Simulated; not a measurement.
ScCuO2 (P6₃/mmc, No. 194) was calculated with PBEsol (plane waves, PAW).

Settings: plane-wave cutoff 520 eV, 12×12×4 k mesh (along the axes of the cell as run), Fermi–Dirac smearing 0.01 eV, no spin polarisation, scalar-relativistic PAW data made under PBE.

Cell (measured lattice):

Space group P6₃/mmc (No. 194); a = 3.2189 Å, b = 3.2189 Å, c = 11.4040 Å, α = 90.00°, β = 90.00°, γ = 120.00°

```json
[
 {"atom": "Cu", "site": "2c", "symmetry": "-6m2", "x": "0.3333", "y": "0.6667", "z": "0.2500"},
 {"atom": "Sc", "site": "2a", "symmetry": "-3m.", "x": "0.0000", "y": "0.0000", "z": "0.0000"},
 {"atom": "O", "site": "4f", "symmetry": "3m.", "x": "0.3333", "y": "0.6667", "z": "0.0896"}
]
```

Task: Estimate the band gap and direct gap at Γ that the calculation returns.

Result: 
band gap: 2.32 eV (direct)
direct gap at Γ: 2.70 eV

Note: cell and atoms aren't relaxed at this level (largest force component 0.04 eV/Å, pressure -3.3 GPa).

Computed values are for the static lattice.

Computing time: very roughly 70 core-seconds.
